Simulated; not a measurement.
Program: an electronic-structure code.

input.yaml

```yaml
crystal:
  periodic: [false, false, false]
  atoms:
    - { symbol: Si, position_ang: [-0.324987, 0.230848, -0.131956] }
    - { symbol: H, position_ang: [-0.238927, 0.392995, 1.33976] }
    - { symbol: H, position_ang: [1.024169, 0.260595, -0.724537] }
    - { symbol: H, position_ang: [-1.124852, 1.358562, -0.669316] }
    - { symbol: O, position_ang: [-0.993517, -1.228458, -0.543605] }
    - { symbol: H, position_ang: [-1.861748, -1.44926, -0.218537] }
    - { symbol: P, position_ang: [1.890671, -2.906112, 1.393632] }
    - { symbol: H, position_ang: [0.702191, -2.708108, 0.650385] }
    - { symbol: H, position_ang: [2.692571, -2.179476, 0.479214] }
    - { symbol: H, position_ang: [1.66543, -1.789087, 2.237362] }
basis:
  gaussian: { orbitals: def2-SVP }
hamiltonian:
  xc: { name: BHLYP }
  dispersion: d4
neb:
  order_check: false
  images: 0
  f_tol: 0.03
  max_iterations: 8
  climbing: true
  final_atoms:
    - { symbol: Si, position_ang: [0.29369837, -0.42499233, -0.60430783] }
    - { symbol: H, position_ang: [-0.03054379, -0.06414359, 3.0018026] }
    - { symbol: H, position_ang: [0.87380876, 0.2162955, -1.79839333] }
    - { symbol: H, position_ang: [-0.08208069, 0.60828588, 0.39153555] }
    - { symbol: O, position_ang: [-1.03359619, -1.26005731, -1.13345297] }
    - { symbol: H, position_ang: [-1.55803803, -1.74248173, -0.50066028] }
    - { symbol: P, position_ang: [1.8991689, -1.6922823, 0.3570313] }
    - { symbol: H, position_ang: [1.01606372, -2.3449885, 1.25370263] }
    - { symbol: H, position_ang: [1.84196688, -2.71141964, -0.6260095] }
    - { symbol: H, position_ang: [0.21055308, -0.60171697, 3.47115384] }
  initial_path:
    images:
      - { positions_ang: [[-0.324987, 0.230848, -0.131956], [-0.238927, 0.392995, 1.33976], [1.024169, 0.260595, -0.724537], [-1.124852, 1.358562, -0.669316], [-0.993517, -1.228458, -0.543605], [-1.861748, -1.44926, -0.218537], [1.890671, -2.906112, 1.393632], [0.702191, -2.708108, 0.650385], [2.692571, -2.179476, 0.479214], [1.66543, -1.789087, 2.237362]] }
      - { positions_ang: [[-0.01036826, -0.00440023, -0.00205859], [0.00606182, 0.00512074, 1.8078418], [1.36192864, 0.00250139, -0.50077922], [-0.71067892, 1.17967291, -0.48815681], [-0.79721082, -1.38362799, -0.54709109], [-1.24154975, -1.84827137, 0.23172933], [1.30464385, -1.95692015, 0.77831813], [0.51540831, -3.13267268, 0.67276122], [2.46856708, -2.09543909, -0.02316273], [0.53419905, -0.78346453, 1.88299994]] }
      - { positions_ang: [[0.29369837, -0.42499233, -0.60430783], [-0.03054379, -0.06414359, 3.0018026], [0.87380876, 0.2162955, -1.79839333], [-0.08208069, 0.60828588, 0.39153555], [-1.03359619, -1.26005731, -1.13345297], [-1.55803803, -1.74248173, -0.50066028], [1.8991689, -1.6922823, 0.3570313], [1.01606372, -2.3449885, 1.25370263], [1.84196688, -2.71141964, -0.6260095], [0.21055308, -0.60171697, 3.47115384]] }
```

Command:

```bash
$ dft run input.yaml --threads 2 --pin off --max-ram 3072MiB --backend cpu --events-out ev --progress --plain --runs-dir out
```

**Question.** Does this input run?

**Answer.** The program refused the input.

```
Error: 2 input errors — fix all and re-run
  1. invalid value for `neb.images`: must be ≥ 1; got 0
  2. invalid value for `neb.initial_path`: its number of entries is 3 where neb.images is 0 — a listed band holds both endpoints and every movable image in path order, neb.images + 2 = 2 entries, and is never re-spaced: set neb.images to 1, or list 2 entries
```

Run time: the BHLYP-D4/def2-SVP path search behind this (10 atoms in its input) lasted 0.03 s of wall time on 2 threads of Arm Neoverse V1. The host was shared, and the program was a development build.
